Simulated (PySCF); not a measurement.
Predicted microwave data (PBE0-D3(BJ)/def2-SVP geometry optimisation, gas phase in PySCF 2.14.0) for one isomer of C5H7F:

```
Rotational constants : A = 10621, B = 1800, C = 1750 MHz
Dipole components    : |μa| = 1.72 D, |μb| = 0.09 D, |μc| = 0.03 D
Inertial defect      : -39.60 u·Å²
κ                    : -0.99
```

Problem. Which candidate fits, each taken in the one conformer that was computed?
A. `[CH2:1]=[C:2]=[CH:3][C@@H:4]([CH3:5])[F:6]` with C2–C3–C4–C5 120°
B. `[CH2:1]=[CH:2]/[CH:3]=[C:4](\[CH3:5])[F:6]` with C1–C2–C3–C4 180°
C. `[F:1]/[CH:2]=[CH:3]/[CH:4]1[CH2:5][CH2:6]1` with C2–C3–C4–C5 41°

Solution. C. It is F/C=C/C1CC1. The candidates at the same level (rigid rotor, commonest isotopes):

| SMILES | A (MHz) | B (MHz) | C (MHz) | μa (D) | μb (D) | μc (D) | Δ (u·Å²) | point group | rotor |
| --- | --- | --- | --- | --- | --- | --- | --- | --- | --- |
| C=C=C[C@@H](C)F | 7814 | 1876 | 1645 | 0.94 | 1.54 | 0.28 | -26.87 | C1 | near-prolate asymmetric top |
| C=C/C=C(\C)F | 8411 | 1926 | 1582 | 0.17 | 1.38 | 0.00 | -3.17 | near Cs | asymmetric top |
| F/C=C/C1CC1 | 10621 | 1800 | 1750 | 1.72 | 0.09 | 0.03 | -39.60 | near Cs | – |

`C=C=C[C@@H](C)F` has A 26 % too low; `C=C/C=C(\C)F` has A 21 % too low. No structure here is proved a minimum.

Timing: 3 timed runs behind this (PBE0-D3(BJ)/def2-SVP geometry optimisation; inputs of 13 atoms) needed 31 to 48 s of wall time each, on one thread of Arm Neoverse V1 or Arm Neoverse V2 (where recorded). Some hosts were shared, so the times are rough.
